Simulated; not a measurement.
# BSi (doublet): inputs that go wrong at distance Si1–B2 = 2.117 Å

3 inputs are run for BSi (doublet) as typed; the log has to tell whether the result can be used and what must change.

Program: an electronic-structure code, Gaussian basis. Level of theory: the settings change from run to run. These are calculated values, not measurements.

26 further runs of the same task are left out: 5 for a known fault of the program, 17 that didn't finish, 4 set aside as unsound or not needed.

## Step 1: What is computed

The geometry derives from a PBE0/def2-TZVP stationary point (not a proven minimum). One bond is set to the value named and the two fragments are kept rigid.

2 atoms, charge 0, spin multiplicity 2.

Atoms are counted from 1 here; the program's logs count them from 0.

Bond lengths: Si1–B2 2.117 Å.

## Step 2: Try 1

File in.yaml:

```yaml
crystal:
  periodic: [false, false, false]
  atoms:
    - {symbol: Si, position_ang: [0.000000, 0.000000, 0.000000]}
    - {symbol: B, position_ang: [0.000000, 0.000000, 2.117000]}
basis:
  gaussian: {orbitals: def2-SVP, fitting: {mean_field: def2-universal-jkfit}}
correlation: {method: fic_mrcisd_q, electrons: all, active_space: {window: {electrons: 3, orbitals: 3}}}
accuracy: high
scf: {lower_state_search: full}
magnetization: {spin_polarized: true, initial_magnetization: 1}
```

The run is started by

```console
> dft run in.yaml --threads 1 --pin off --events-out ev --progress --plain --max-ram 2393MiB
```

The program printed:

```text
Error: invalid value for `correlation.active_space`: it starts from restricted Hartree–Fock orbitals; set hamiltonian.xc: hf without magnetization.spin_polarized
```

Run time: 0.03 s. Hardware: 1 thread of Arm Neoverse V1, shared host.

Diagnosis: The run was refused. An active space is asked on unrestricted orbitals. Cure: drop spin_polarized: true.

## Step 3: Try 2

File in.yaml:

```yaml
crystal:
  periodic: [false, false, false]
  atoms:
    - {symbol: Si, position_ang: [0.000000, 0.000000, 0.000000]}
    - {symbol: B, position_ang: [0.000000, 0.000000, 2.117000]}
basis:
  gaussian: {orbitals: cc-pVDZ}
magnetization: {spin_polarized: false, initial_magnetization: 1}
hamiltonian: {pseudopotentials: {relativity: scalar}}
correlation: {method: fic_mrcisd_q_relaxed, electrons: outside_noble_gas, active_space: {window: {electrons: 5, orbitals: 7}}}
frozen_core: true
```

Same command.

The program printed:

```text
Error: YAML parse error: error: line 11 column 1: unknown field `frozen_core`, expected one of crystal, accuracy, basis, kpoints, hamiltonian, magnetization, projection, total_charge, correlation, batch, efield, external_charges, scf, relax, neb, saddle, md, ramp, phonons, dielectric, real_time, elastic, magnetic_configurations, gw, evaluate, workflow, output, checkpoint, execution
  --> <input>:11:1
   |
 9 | hamiltonian: {pseudopotentials: {relativity: scalar}}
10 | correlation: {method: fic_mrcisd_q_relaxed, electrons: outside_no…
11 | frozen_core: true
   | ^ unknown field `frozen_core`, expected one of crystal, accuracy, basis, kpoints, hamiltonian, magnetization, projection, total_charge, correlation, batch, efield, external_charges, scf, relax, neb, saddle, md, ramp, phonons, dielectric, real_time, elastic, magnetic_configurations, gw, evaluate, workflow, output, checkpoint, execution
```

Wall time 0.03 s (1 thread of Arm Neoverse V1, shared host).

What is wrong: The run was refused. The input holds a key that the program doesn't read here. To mend it, remove it or spell it as the reference does.

## Step 4: Try 3

File in.yaml:

```yaml
crystal:
  periodic: [false, false, false]
  atoms:
    - {symbol: Si, position_ang: [0.000000, 0.000000, 0.000000]}
    - {symbol: B, position_ang: [0.000000, 0.000000, 2.117000]}
basis:
  gaussian: {orbitals: def2-TZVP, point_charges: [{charge: 1.00, position_ang: [4.179, -0.331, 0.188]}]}
correlation: {active_space: {window: {electrons: 3, orbitals: 3}}}
accuracy: high
magnetization: {spin_polarized: true, initial_magnetization: 1}
```

Same command.

The program printed:

```text
Error: invalid value for `correlation.active_space`: it starts from restricted Hartree–Fock orbitals; set hamiltonian.xc: hf without magnetization.spin_polarized
```

It took 0.03 s on 1 thread of Arm Neoverse V1, shared host.

**Diagnosis.** The run was refused. An active space is asked on unrestricted orbitals. Cure: drop spin_polarized: true.

## Step 5: How the runs ended

| try | level | ended | cause | time |
| --- | --- | --- | --- | --- |
| 1 | MRCISD+Q(3,3)/def2-SVP | refused | an active space is asked on unrestricted orbitals | 0.03 s |
| 2 | MRCISD+Q(relaxed)(5,7)/cc-pVDZ | refused | the input holds a key that the program doesn't read here | 0.03 s |
| 3 | CASSCF(3,3)/def2-TZVP | refused | an active space is asked on unrestricted orbitals | 0.03 s |

3 refused.
